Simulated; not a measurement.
A run for the program: R-CCSD(T)/aug-cc-pVDZ on C2H4 (SMILES C=C) with ghost functions, monomers drawn apart or pushed together.

Input:
```yaml
crystal:
  periodic: [false, false, false]
  atoms:
    - {symbol: C, position_ang: [-0.14505955, -0.59116914, 0.32365369]}
    - {symbol: C, position_ang: [0.13863937, 0.68865879, 0.11543025]}
    - {symbol: H, position_ang: [0.63022878, -1.34672923, 0.36179590]}
    - {symbol: H, position_ang: [-1.16365290, -0.93312190, 0.46149653]}
    - {symbol: H, position_ang: [-0.63671769, 1.44398702, 0.07450053]}
    - {symbol: H, position_ang: [1.15687198, 1.03045478, -0.02518372]}
basis:
  gaussian:
    orbitals: aug-cc-pVDZ
    ghost_atoms:
      - {symbol: Br, position_ang: [0.49581311, 0.87158626, 5.88764220]}
      - {symbol: H, position_ang: [0.37092178, 0.66477207, 4.47156494]}
magnetization: {spin_polarized: false}
correlation: {method: ccsd_t, electrons: outside_noble_gas}
scf: {lower_state_search: off}
```

Program output:

```
WARN dft: RAYON_NUM_THREADS=2 ignored (pool sized by the plan → 2); use --threads N
Functional definition: HF
these checks for a lower state are left out or cut short: stability, starts, cluster_reference, orbital_swaps, neighbouring_geometries, increment
integrals: 0.22 GiB planned
1098 factors; integrals over basis functions are off by at most 1.8e-3 eV
mean field: 0.23 GiB planned
mean field evaluation 1: about -2121.8853 eV, gradient 2.5e1 eV
mean field evaluation 2: about -2121.8854 eV, gradient 2.5e1 eV
mean field evaluation 4: about -2123.6638 eV, gradient 1.9e0 eV
mean field evaluation 8: about -2123.6777 eV, gradient 8.6e-5 eV
mean field -2123.67773283 eV, -78.0437172009 hartree, gradient 1.8e-6 eV, S^2 0.000000; 0 other end points of the search recorded, 0 dependent functions left out
2 core orbitals not correlated
reference -2123.67773283 eV, -78.0437172009 hartree; 6, 6 occupied and 119, 119 virtual orbitals, 1098 factors
second order -7.74085279 eV of doubles, -0.00000000 eV of singles
coupled cluster: 0.76 GiB planned
cycle   1  -8.24503259 eV  change   -5.0e-1 eV  update   6.1e-2
cycle   2  -8.49720147 eV  change   -2.5e-1 eV  update   2.2e-2
cycle   3  -8.53321810 eV  change   -3.6e-2 eV  update   8.0e-3
cycle   4  -8.53408392 eV  change   -8.7e-4 eV  update   2.5e-3
cycle   5  -8.53419430 eV  change   -1.1e-4 eV  update   5.5e-4
cycle   6  -8.53419832 eV  change   -4.0e-6 eV  update   1.5e-4
cycle   7  -8.53421720 eV  change   -1.9e-5 eV  update   3.2e-5
cycle   8  -8.53422441 eV  change   -7.2e-6 eV  update   9.6e-6
perturbative correction -0.30134587 eV, -0.0110742563 hartree
Total energy: -2132.51330310 eV, -78.3684184196 hartree
Checks for a lower state left out: stability, starts, cluster_reference, orbital_swaps, neighbouring_geometries, increment
```

Self-consistency was reached.

Cost: about 6 core-seconds (a rough figure).
